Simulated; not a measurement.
Born–Oppenheimer molecular dynamics of BFH3N (6 atoms, charge 0, multiplicity 1). It starts from a relaxed structure.

These are results of RKS r2SCAN/def2-SVP, not measurements.

| Item | Value |
| --- | --- |
| ensemble | NVE (Milne-controlled integrator) |
| time step | 1 fs |
| steps asked | 150 |
| starting velocities drawn for | 700 K |
| masses | H 3.016 u |
| seed | 259738 |

First frame:

```xyz
6
Properties=species:S:1:pos:R:3
B -0.070 -0.016 -0.033
H 0.002 -0.451 1.092
F 1.034 0.466 -0.619
N -1.274 -0.003 -0.737
H -2.140 -0.353 -0.348
H -1.353 0.357 -1.681
```

Q: What does the run give?

A: The run went to its last step.

```
steps done                                               : 150
time covered                                             : 150 fs
mean temperature over the second half                    : 362 K
spread of the potential energy over the second half      : 7.8 meV per atom
mean potential energy of the second half above the start : 29.1 meV per atom
```

The conserved energy stayed within 0.022 meV per atom of its start (net change 0.001 meV per atom), so the integration is sound. Over the second half the temperature averaged 0.52 of the 700 K drawn at the start: a run that starts near a minimum puts about half its kinetic energy into the potential. A run of 0.15 ps of so small a system gives no equilibrium averages.

Q: What happens to the structure?

A: The same pairs are bonded in the first frame and the last. Pairs count as bonded within 1.25 times the sum of covalent radii (0.12 Å more for H–H). Another seed would give other details.

Q: How do temperature and energy run in time?

A: 
```
time (fs)  T (K)  potential energy less start (eV)  conserved less start (meV/atom)
      0.0    700                             0.000                             0.00
      5.0    507                             0.100                             0.00
     10.0    357                             0.177                             0.00
     15.0    220                             0.248                             0.00
     20.0    121                             0.299                             0.00
     25.0    125                             0.297                             0.00
     30.0    239                             0.239                             0.00
     35.0    379                             0.166                             0.00
     40.0    503                             0.102                             0.00
     45.0    595                             0.054                             0.00
     50.0    541                             0.082                             0.01
     55.0    361                             0.175                            -0.01
     60.0    216                             0.250                             0.00
     65.0    155                             0.282                             0.01
     70.0    233                             0.241                             0.00
     75.0    227                             0.244                             0.00
     80.0    298                             0.208                             0.00
     85.0    462                             0.123                             0.00
     90.0    584                             0.060                             0.00
     95.0    466                             0.121                             0.00
    100.0    323                             0.195                             0.01
    105.0    249                             0.233                             0.00
    110.0    297                             0.208                             0.00
    115.0    321                             0.196                             0.01
    120.0    281                             0.217                             0.00
    125.0    326                             0.193                             0.00
    130.0    429                             0.140                             0.00
    135.0    403                             0.154                             0.00
    140.0    406                             0.152                             0.00
    145.0    351                             0.181                             0.00
    150.0    264                             0.226                             0.00
```

Time of the run: 3.6 min on 1 thread of Arm Neoverse V2, on a shared host, peak memory 0.1 GiB.
